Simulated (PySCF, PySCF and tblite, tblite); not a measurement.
# C4H10S: conformers and averaged spectra, part 3 of 4

PySCF and tblite. Atoms count from 0.

### 13 Shieldings, conformer 5: wB97X-D/pcSseg-1 in chloroform

The job: settings as JSON, then the geometry in Å.

```
{"job": {"xc": "wB97X-D", "basis": "pcSseg-1", "solvent": "chloroform", "kind": "nmr", "pop": false}, "charge": 0, "multiplicity": 1}
C     -1.715484     0.175333     0.954141
C     -1.040074    -0.525169    -0.219319
C      0.344074     0.039573    -0.543908
C      1.359027    -0.233532     0.554131
S      3.048189     0.263334     0.062910
H     -1.767505     1.248044     0.779531
H     -1.173976     0.001507     1.880548
H     -2.728543    -0.199200     1.081093
H     -1.668814    -0.415993    -1.105761
H     -0.952448    -1.592581    -0.005115
H      0.704689    -0.413382    -1.470448
H      0.266678     1.117870    -0.708340
H      1.434107    -1.301447     0.758943
H      1.117624     0.291498     1.477210
H      2.768042     1.552134    -0.121052
```

The program printed:

```text
coarse grid: 12168 points
cycle   1  E = -556.4928330784  dE =  4.290e-01  |g| = 2.587e-01  |ddm| = 3.188e+00
cycle   2  E = -556.5092522047  dE = -1.642e-02  |g| = 1.598e-01  |ddm| = 4.528e-01
cycle   3  E = -556.5151283634  dE = -5.876e-03  |g| = 2.729e-02  |ddm| = 1.476e-01
cycle   4  E = -556.5153261830  dE = -1.978e-04  |g| = 8.928e-03  |ddm| = 3.704e-02
cycle   5  E = -556.5153484510  dE = -2.227e-05  |g| = 2.562e-03  |ddm| = 1.294e-02
cycle   6  E = -556.5153503946  dE = -1.944e-06  |g| = 6.203e-04  |ddm| = 4.099e-03
final grid: 110304 points
cycle   7  E = -556.5519549631  dE = -1.858e-04  |g| = 4.507e-03  |ddm| = 3.827e-02
cycle   8  E = -556.5519586593  dE = -3.696e-06  |g| = 3.027e-03  |ddm| = 8.264e-03
cycle   9  E = -556.5519606606  dE = -2.001e-06  |g| = 5.137e-04  |ddm| = 2.679e-03
cycle  10  E = -556.5519607622  dE = -1.015e-07  |g| = 1.558e-04  |ddm| = 1.104e-03
cycle  11  E = -556.5519607694  dE = -7.245e-09  |g| = 4.916e-05  |ddm| = 2.818e-04
cycle  12  E = -556.5519607702  dE = -8.206e-10  |g| = 1.142e-05  |ddm| = 9.000e-05
converged SCF energy = -556.5519607702

GIAO shielding tensors (ppm)
atom      isotropic    diamagn.    paramagn.     s11        s22        s33       span
  0 C      172.315     247.814     -75.498    157.742    172.776    186.428     28.686
  1 C      161.044     247.099     -86.056    153.709    156.967    172.455     18.747
  2 C      145.288     249.036    -103.748    125.792    139.566    170.506     44.714
  3 C      157.784     249.030     -91.246    136.873    163.390    173.089     36.216
  4 S      597.400    1054.835    -457.435    445.327    523.819    823.053    377.726
  5 H       31.146      30.702       0.445     27.116     29.275     37.048      9.932
  6 H       30.715      31.048      -0.333     25.846     30.649     35.651      9.805
  7 H       30.666      28.755       1.911     26.036     27.772     38.189     12.153
  8 H       30.214      31.018      -0.804     24.799     28.972     36.871     12.072
  9 H       30.552      31.650      -1.098     26.281     29.555     35.822      9.540
 10 H       29.931      32.018      -2.087     24.832     30.693     34.267      9.435
 11 H       30.547      33.193      -2.646     26.283     31.340     34.019      7.736
 12 H       29.994      30.807      -0.813     24.153     30.057     35.771     11.618
 13 H       28.827      31.541      -2.714     21.533     30.261     34.688     13.155
 14 H       30.008      29.481       0.528     22.714     28.291     39.019     16.304
```

It took 21 s on 1 thread of Intel Xeon Platinum 8259CL at 2.50GHz, shared host; peak memory 0.81 GiB.

This run: HOMO -8.70 eV, LUMO 2.62 eV; dipole 2.34 D.

### 14 Single-point energy, conformer 5: PBE0/def2-SVP in chloroform

Changed since step 13:

```diff
@@ -1,2 +1,2 @@
-{"job": {"xc": "wB97X-D", "basis": "pcSseg-1", "solvent": "chloroform", "kind": "nmr", "pop": false}, "charge": 0, "multiplicity": 1}
+{"job": {"xc": "PBE0", "basis": "def2-SVP", "solvent": "chloroform", "kind": "sp"}, "charge": 0, "multiplicity": 1}
 C     -1.715484     0.175333     0.954141
```

The program printed:

```text
coarse grid: 12168 points
cycle   1  E = -555.9763625439  dE =  2.285e-01  |g| = 3.178e-01  |ddm| = 3.649e+00
cycle   2  E = -555.9781779520  dE = -1.815e-03  |g| = 3.251e-01  |ddm| = 7.544e-01
cycle   3  E = -556.0065358005  dE = -2.836e-02  |g| = 3.122e-02  |ddm| = 3.443e-01
cycle   4  E = -556.0067566740  dE = -2.209e-04  |g| = 1.304e-02  |ddm| = 6.615e-02
cycle   5  E = -556.0068008392  dE = -4.417e-05  |g| = 3.543e-03  |ddm| = 2.102e-02
cycle   6  E = -556.0068038914  dE = -3.052e-06  |g| = 8.024e-04  |ddm| = 3.858e-03
final grid: 110304 points
cycle   7  E = -556.0666562689  dE = -3.207e-05  |g| = 8.328e-03  |ddm| = 3.058e-02
cycle   8  E = -556.0666482666  dE =  8.002e-06  |g| = 9.959e-03  |ddm| = 1.964e-02
cycle   9  E = -556.0666749324  dE = -2.667e-05  |g| = 5.557e-04  |ddm| = 1.110e-02
cycle  10  E = -556.0666750092  dE = -7.686e-08  |g| = 1.762e-04  |ddm| = 7.787e-04
cycle  11  E = -556.0666750170  dE = -7.773e-09  |g| = 3.532e-05  |ddm| = 1.893e-04
cycle  12  E = -556.0666750173  dE = -3.074e-10  |g| = 9.350e-06  |ddm| = 4.922e-05
converged SCF energy = -556.0666750173
```

Wall time 7.8 s (1 thread of Intel Xeon Platinum 8259CL at 2.50GHz, shared host); peak memory 0.68 GiB.

In short: HOMO -6.60 eV, LUMO 1.21 eV; dipole 2.10 D.

### 15 Shieldings, conformer 6: wB97X-D/pcSseg-1 in chloroform

The job: settings as JSON, then the geometry in Å.

```
{"job": {"xc": "wB97X-D", "basis": "pcSseg-1", "solvent": "chloroform", "kind": "nmr", "pop": false}, "charge": 0, "multiplicity": 1}
C     -1.839293    -0.255033     0.115654
C     -0.608513    -0.389033    -0.772929
C      0.440891     0.691097    -0.509991
C      1.142956     0.546266     0.832007
S      2.072916    -1.020008     0.987136
H     -2.285744     0.731513     0.006308
H     -1.586861    -0.405897     1.162086
H     -2.582144    -0.999861    -0.159364
H     -0.916460    -0.323502    -1.818724
H     -0.155536    -1.370826    -0.620433
H      1.191276     0.661815    -1.305206
H     -0.034559     1.675393    -0.538111
H      0.430666     0.526661     1.654827
H      1.846487     1.363095     0.995947
H      2.879504    -0.807143    -0.051120
```

The program printed:

```text
coarse grid: 12168 points
cycle   1  E = -556.4926662778  dE =  4.374e-01  |g| = 2.629e-01  |ddm| = 3.184e+00
cycle   2  E = -556.5092053752  dE = -1.654e-02  |g| = 1.664e-01  |ddm| = 4.498e-01
cycle   3  E = -556.5156362718  dE = -6.431e-03  |g| = 2.753e-02  |ddm| = 1.517e-01
cycle   4  E = -556.5158400613  dE = -2.038e-04  |g| = 8.228e-03  |ddm| = 3.482e-02
cycle   5  E = -556.5158595692  dE = -1.951e-05  |g| = 2.631e-03  |ddm| = 1.228e-02
cycle   6  E = -556.5158615654  dE = -1.996e-06  |g| = 6.142e-04  |ddm| = 3.847e-03
final grid: 110304 points
cycle   7  E = -556.5515259300  dE = -1.664e-04  |g| = 3.876e-03  |ddm| = 3.634e-02
cycle   8  E = -556.5515290619  dE = -3.132e-06  |g| = 2.112e-03  |ddm| = 7.122e-03
cycle   9  E = -556.5515299143  dE = -8.524e-07  |g| = 5.124e-04  |ddm| = 2.063e-03
cycle  10  E = -556.5515300075  dE = -9.325e-08  |g| = 1.635e-04  |ddm| = 9.732e-04
cycle  11  E = -556.5515300150  dE = -7.425e-09  |g| = 3.632e-05  |ddm| = 2.459e-04
cycle  12  E = -556.5515300155  dE = -5.072e-10  |g| = 1.267e-05  |ddm| = 8.088e-05
converged SCF energy = -556.5515300155

GIAO shielding tensors (ppm)
atom      isotropic    diamagn.    paramagn.     s11        s22        s33       span
  0 C      174.019     247.455     -73.436    157.756    176.017    188.285     30.529
  1 C      167.393     247.202     -79.808    158.646    167.795    175.739     17.092
  2 C      150.027     248.129     -98.102    140.766    148.073    161.241     20.475
  3 C      158.925     249.189     -90.263    136.122    164.391    176.263     40.141
  4 S      621.153    1056.015    -434.862    456.561    537.221    869.677    413.116
  5 H       31.252      30.147       1.105     26.978     28.806     37.972     10.994
  6 H       30.756      30.900      -0.145     25.546     30.945     35.775     10.229
  7 H       30.729      28.856       1.873     26.043     27.816     38.330     12.287
  8 H       30.509      30.917      -0.408     24.824     29.119     37.584     12.759
  9 H       29.612      31.229      -1.617     24.642     29.989     34.205      9.563
 10 H       30.460      32.095      -1.635     25.682     29.373     36.327     10.645
 11 H       30.228      31.756      -1.528     25.730     28.489     36.466     10.736
 12 H       29.549      31.099      -1.550     24.348     28.843     35.455     11.108
 13 H       28.822      29.858      -1.036     21.605     28.401     36.460     14.855
 14 H       30.452      30.255       0.197     23.192     27.754     40.410     17.218
```

It took 22 s on 1 thread of Intel Xeon Platinum 8259CL at 2.50GHz, shared host; peak memory 0.81 GiB.

Key values: HOMO -8.70 eV, LUMO 2.67 eV; dipole 2.20 D.

### 16 Single-point energy, conformer 6: PBE0/def2-SVP in chloroform

Changed since step 15:

```diff
@@ -1,2 +1,2 @@
-{"job": {"xc": "wB97X-D", "basis": "pcSseg-1", "solvent": "chloroform", "kind": "nmr", "pop": false}, "charge": 0, "multiplicity": 1}
+{"job": {"xc": "PBE0", "basis": "def2-SVP", "solvent": "chloroform", "kind": "sp"}, "charge": 0, "multiplicity": 1}
 C     -1.839293    -0.255033     0.115654
```

The program printed:

```text
coarse grid: 12168 points
cycle   1  E = -555.9765920330  dE =  2.350e-01  |g| = 3.208e-01  |ddm| = 3.643e+00
cycle   2  E = -555.9774913103  dE = -8.993e-04  |g| = 3.338e-01  |ddm| = 7.663e-01
cycle   3  E = -556.0073762733  dE = -2.988e-02  |g| = 3.034e-02  |ddm| = 3.562e-01
cycle   4  E = -556.0075838246  dE = -2.076e-04  |g| = 1.222e-02  |ddm| = 5.706e-02
cycle   5  E = -556.0076214954  dE = -3.767e-05  |g| = 3.855e-03  |ddm| = 1.958e-02
cycle   6  E = -556.0076252098  dE = -3.714e-06  |g| = 7.359e-04  |ddm| = 4.139e-03
final grid: 110304 points
cycle   7  E = -556.0670588603  dE = -3.178e-05  |g| = 8.244e-03  |ddm| = 3.196e-02
cycle   8  E = -556.0670513025  dE =  7.558e-06  |g| = 9.817e-03  |ddm| = 1.898e-02
cycle   9  E = -556.0670771542  dE = -2.585e-05  |g| = 5.780e-04  |ddm| = 1.048e-02
cycle  10  E = -556.0670772396  dE = -8.537e-08  |g| = 1.489e-04  |ddm| = 7.612e-04
cycle  11  E = -556.0670772450  dE = -5.419e-09  |g| = 3.801e-05  |ddm| = 1.653e-04
cycle  12  E = -556.0670772454  dE = -3.661e-10  |g| = 8.929e-06  |ddm| = 5.414e-05
converged SCF energy = -556.0670772454
```

It took 6.2 s on 1 thread of Intel Xeon Platinum 8259CL at 2.50GHz, shared host; peak memory 0.69 GiB.

This run: HOMO -6.63 eV, LUMO 1.27 eV; dipole 1.96 D.

### 17 Shieldings, conformer 7: wB97X-D/pcSseg-1 in chloroform

The job: settings as JSON, then the geometry in Å.

```
{"job": {"xc": "wB97X-D", "basis": "pcSseg-1", "solvent": "chloroform", "kind": "nmr", "pop": false}, "charge": 0, "multiplicity": 1}
C     -2.185351    -0.120746    -0.136248
C     -0.721285    -0.034144    -0.545789
C      0.170679     0.356207     0.630068
C      1.632559     0.482332     0.235322
S      2.302240    -1.148931    -0.289147
H     -2.801885    -0.405691    -0.985132
H     -2.535760     0.840011     0.235642
H     -2.318823    -0.861128     0.649311
H     -0.608957     0.703741    -1.343904
H     -0.393664    -0.999980    -0.935989
H     -0.157503     1.317750     1.034733
H      0.076010    -0.391200     1.421082
H      2.234019     0.819026     1.079769
H      1.752767     1.170846    -0.601768
H      3.550541    -0.724017    -0.469863
```

The program printed:

```text
coarse grid: 12168 points
cycle   1  E = -556.4914071854  dE =  4.283e-01  |g| = 2.639e-01  |ddm| = 3.194e+00
cycle   2  E = -556.5076366136  dE = -1.623e-02  |g| = 1.722e-01  |ddm| = 4.562e-01
cycle   3  E = -556.5145492901  dE = -6.913e-03  |g| = 2.829e-02  |ddm| = 1.617e-01
cycle   4  E = -556.5147574657  dE = -2.082e-04  |g| = 9.341e-03  |ddm| = 3.547e-02
cycle   5  E = -556.5147810977  dE = -2.363e-05  |g| = 2.673e-03  |ddm| = 1.210e-02
cycle   6  E = -556.5147832273  dE = -2.130e-06  |g| = 6.391e-04  |ddm| = 4.096e-03
final grid: 110304 points
cycle   7  E = -556.5515087652  dE = -1.714e-04  |g| = 4.393e-03  |ddm| = 3.841e-02
cycle   8  E = -556.5515123671  dE = -3.602e-06  |g| = 2.793e-03  |ddm| = 8.116e-03
cycle   9  E = -556.5515139950  dE = -1.628e-06  |g| = 4.679e-04  |ddm| = 2.444e-03
cycle  10  E = -556.5515140806  dE = -8.559e-08  |g| = 1.691e-04  |ddm| = 1.036e-03
cycle  11  E = -556.5515140882  dE = -7.543e-09  |g| = 4.399e-05  |ddm| = 2.479e-04
cycle  12  E = -556.5515140888  dE = -6.307e-10  |g| = 1.105e-05  |ddm| = 7.828e-05
converged SCF energy = -556.5515140888

GIAO shielding tensors (ppm)
atom      isotropic    diamagn.    paramagn.     s11        s22        s33       span
  0 C      170.765     245.598     -74.833    160.046    164.243    188.005     27.958
  1 C      161.593     248.264     -86.671    147.704    166.414    170.662     22.958
  2 C      152.898     248.385     -95.487    140.540    151.008    167.147     26.608
  3 C      155.232     248.709     -93.477    136.120    161.495    168.081     31.961
  4 S      633.010    1055.996    -422.986    485.312    543.552    870.167    384.855
  5 H       30.563      28.211       2.352     25.817     27.851     38.020     12.202
  6 H       30.878      29.394       1.485     26.643     28.901     37.091     10.449
  7 H       30.941      29.543       1.398     26.542     29.299     36.980     10.438
  8 H       30.746      31.921      -1.175     25.599     30.753     35.885     10.286
  9 H       30.158      31.673      -1.515     23.820     32.115     34.539     10.719
 10 H       30.131      31.868      -1.738     24.994     29.607     35.791     10.797
 11 H       30.516      31.999      -1.483     26.093     30.618     34.837      8.744
 12 H       28.837      30.083      -1.246     22.078     28.495     35.938     13.860
 13 H       29.090      31.087      -1.997     23.697     28.373     35.199     11.502
 14 H       29.817      29.261       0.556     21.990     26.607     40.853     18.863
```

Wall time 22 s (1 thread of Intel Xeon Platinum 8259CL at 2.50GHz, shared host); peak memory 0.81 GiB.

Key values: HOMO -8.68 eV, LUMO 2.56 eV; dipole 2.14 D.

### 18 Single-point energy, conformer 7: PBE0/def2-SVP in chloroform

Changed since step 17:

```diff
@@ -1,2 +1,2 @@
-{"job": {"xc": "wB97X-D", "basis": "pcSseg-1", "solvent": "chloroform", "kind": "nmr", "pop": false}, "charge": 0, "multiplicity": 1}
+{"job": {"xc": "PBE0", "basis": "def2-SVP", "solvent": "chloroform", "kind": "sp"}, "charge": 0, "multiplicity": 1}
 C     -2.185351    -0.120746    -0.136248
```

The program printed:

```text
coarse grid: 12168 points
cycle   1  E = -555.9758042261  dE =  2.278e-01  |g| = 3.181e-01  |ddm| = 3.646e+00
cycle   2  E = -555.9771157942  dE = -1.312e-03  |g| = 3.279e-01  |ddm| = 7.635e-01
cycle   3  E = -556.0062063813  dE = -2.909e-02  |g| = 2.682e-02  |ddm| = 3.623e-01
cycle   4  E = -556.0063683054  dE = -1.619e-04  |g| = 1.083e-02  |ddm| = 4.879e-02
cycle   5  E = -556.0063984249  dE = -3.012e-05  |g| = 2.811e-03  |ddm| = 1.700e-02
cycle   6  E = -556.0064003281  dE = -1.903e-06  |g| = 6.885e-04  |ddm| = 3.097e-03
final grid: 110304 points
cycle   7  E = -556.0662631913  dE = -2.663e-05  |g| = 8.114e-03  |ddm| = 2.904e-02
cycle   8  E = -556.0662574856  dE =  5.706e-06  |g| = 9.349e-03  |ddm| = 1.869e-02
cycle   9  E = -556.0662811117  dE = -2.363e-05  |g| = 5.499e-04  |ddm| = 1.011e-02
cycle  10  E = -556.0662811903  dE = -7.858e-08  |g| = 1.386e-04  |ddm| = 7.273e-04
cycle  11  E = -556.0662811949  dE = -4.577e-09  |g| = 3.557e-05  |ddm| = 1.511e-04
cycle  12  E = -556.0662811952  dE = -3.245e-10  |g| = 8.472e-06  |ddm| = 4.896e-05
converged SCF energy = -556.0662811952
```

Run time: 6.9 s. Hardware: 1 thread of Intel Xeon Platinum 8259CL at 2.50GHz, shared host; peak memory 0.68 GiB.

In short: HOMO -6.58 eV, LUMO 1.10 eV; dipole 1.92 D.

### 19 Excited states, conformer 1: wB97X-D/def2-SVPD in chloroform

The job: settings as JSON, then the geometry in Å.

```
{"job": {"xc": "wB97X-D", "basis": "def2-SVPD", "nstates": 6, "ntriplets": 0, "solvent": "chloroform", "kind": "uv"}, "charge": 0, "multiplicity": 1}
C     -2.104965    -0.507367    -0.250521
C     -0.939045     0.449495    -0.035439
C      0.404974    -0.262532    -0.178222
C      1.564207     0.695279     0.037961
S      3.186460    -0.109764    -0.205471
H     -2.068452    -0.934933    -1.249936
H     -3.052006     0.013847    -0.134368
H     -2.070021    -1.320436     0.471250
H     -1.008700     0.890909     0.961566
H     -0.996290     1.262469    -0.762563
H      0.463289    -1.075526     0.550691
H      0.482903    -0.702518    -1.174785
H      1.549102     1.124199     1.040420
H      1.544802     1.503572    -0.692827
H      3.039329    -1.018705     0.756574
```

The program printed:

```text
coarse grid: 12168 points
cycle   1  E = -556.2846908669  dE =  3.817e-01  |g| = 2.500e-01  |ddm| = 4.590e+00
cycle   2  E = -556.3004008612  dE = -1.571e-02  |g| = 1.529e-01  |ddm| = 8.182e-01
cycle   3  E = -556.3061571238  dE = -5.756e-03  |g| = 2.759e-02  |ddm| = 2.869e-01
cycle   4  E = -556.3063880436  dE = -2.309e-04  |g| = 1.032e-02  |ddm| = 6.501e-02
cycle   5  E = -556.3064198351  dE = -3.179e-05  |g| = 2.042e-03  |ddm| = 2.444e-02
cycle   6  E = -556.3064216980  dE = -1.863e-06  |g| = 7.385e-04  |ddm| = 6.467e-03
final grid: 110304 points
cycle   7  E = -556.3679184356  dE = -9.040e-05  |g| = 3.746e-03  |ddm| = 1.211e-01
cycle   8  E = -556.3679218020  dE = -3.366e-06  |g| = 2.105e-03  |ddm| = 1.663e-02
cycle   9  E = -556.3679228954  dE = -1.093e-06  |g| = 4.305e-04  |ddm| = 4.263e-03
cycle  10  E = -556.3679229686  dE = -7.320e-08  |g| = 1.860e-04  |ddm| = 1.553e-03
cycle  11  E = -556.3679229794  dE = -1.077e-08  |g| = 3.248e-05  |ddm| = 4.054e-04
cycle  12  E = -556.3679229801  dE = -7.306e-10  |g| = 1.388e-05  |ddm| = 1.451e-04
converged SCF energy = -556.3679229801

Static polarisability (au): isotropic 89.101, principal 78.883 84.602 103.819

Singlet excitations
state   eV       nm        f      main configurations
  1   5.7555    215.4   0.00466   H->L 0.81
  2   6.3961    193.8   0.07302   H->L+1 0.94
  3   7.4331    166.8   0.01283   H->L+3 0.83
  4   7.6411    162.3   0.06375   H->L+4 0.71
  5   7.9823    155.3   0.02513   H->L+2 0.35, H->L+6 0.32, H->L+5 0.12
  6   8.3750    148.0   0.08192   H-1->L 0.50, H->L+7 0.10, H->L+6 0.09
```

Run time: 25 s. Hardware: 1 thread of Intel Xeon Platinum 8259CL at 2.50GHz, shared host; peak memory 0.91 GiB.

This run: HOMO -8.71 eV, LUMO 2.09 eV; dipole 2.38 D; S1 5.76 eV.

### 20 Excited states, conformer 2: wB97X-D/def2-SVPD in chloroform

The job: settings as JSON, then the geometry in Å.

```
{"job": {"xc": "wB97X-D", "basis": "def2-SVPD", "nstates": 6, "ntriplets": 0, "solvent": "chloroform", "kind": "uv"}, "charge": 0, "multiplicity": 1}
C     -2.040805     0.322683    -0.283614
C     -0.656412    -0.301990    -0.393938
C      0.225678     0.066033     0.796349
C      1.618601    -0.535711     0.698527
S      2.565689     0.085312    -0.737041
H     -2.544766    -0.018640     0.618334
H     -2.650550     0.049900    -1.141208
H     -1.969337     1.407600    -0.245738
H     -0.175511     0.036393    -1.314038
H     -0.748985    -1.389112    -0.448843
H      0.303738     1.154416     0.869092
H     -0.235652    -0.295746     1.719517
H      1.569146    -1.614067     0.548978
H      2.205695    -0.327412     1.593524
H      2.529056     1.368331    -0.381580
```

The program printed:

```text
coarse grid: 12168 points
cycle   1  E = -556.2814408471  dE =  3.913e-01  |g| = 2.519e-01  |ddm| = 4.623e+00
cycle   2  E = -556.2971564368  dE = -1.572e-02  |g| = 1.567e-01  |ddm| = 7.552e-01
cycle   3  E = -556.3032358332  dE = -6.079e-03  |g| = 2.735e-02  |ddm| = 2.872e-01
cycle   4  E = -556.3034643299  dE = -2.285e-04  |g| = 1.001e-02  |ddm| = 6.267e-02
cycle   5  E = -556.3034943876  dE = -3.006e-05  |g| = 2.107e-03  |ddm| = 2.408e-02
cycle   6  E = -556.3034963036  dE = -1.916e-06  |g| = 7.420e-04  |ddm| = 6.312e-03
final grid: 110304 points
cycle   7  E = -556.3668773929  dE = -8.959e-05  |g| = 4.658e-03  |ddm| = 1.282e-01
cycle   8  E = -556.3668810208  dE = -3.628e-06  |g| = 3.406e-03  |ddm| = 1.627e-02
cycle   9  E = -556.3668839209  dE = -2.900e-06  |g| = 3.686e-04  |ddm| = 5.635e-03
cycle  10  E = -556.3668839801  dE = -5.927e-08  |g| = 1.937e-04  |ddm| = 1.421e-03
cycle  11  E = -556.3668839916  dE = -1.145e-08  |g| = 3.530e-05  |ddm| = 4.239e-04
cycle  12  E = -556.3668839922  dE = -6.639e-10  |g| = 1.358e-05  |ddm| = 1.342e-04
converged SCF energy = -556.3668839922

Static polarisability (au): isotropic 88.195, principal 80.214 85.632 98.739

Singlet excitations
state   eV       nm        f      main configurations
  1   5.7551    215.4   0.00293   H->L 0.81, H->L+4 0.09
  2   6.3570    195.0   0.07112   H->L+1 0.92
  3   7.3730    168.2   0.01615   H->L+3 0.62, H->L+2 0.27
  4   7.5508    164.2   0.06327   H->L+4 0.58, H->L+3 0.18, H->L 0.09
  5   7.9975    155.0   0.03229   H->L+2 0.42, H->L+6 0.13, H->L+8 0.12
  6   8.3663    148.2   0.06083   H-1->L 0.39, H->L+7 0.29
```

Wall time 29 s (1 thread of Intel Xeon Platinum 8259CL at 2.50GHz, shared host); peak memory 0.92 GiB.

Key values: HOMO -8.67 eV, LUMO 2.18 eV; dipole 2.18 D; S1 5.76 eV.

(Part 3 of 4 ends here.)
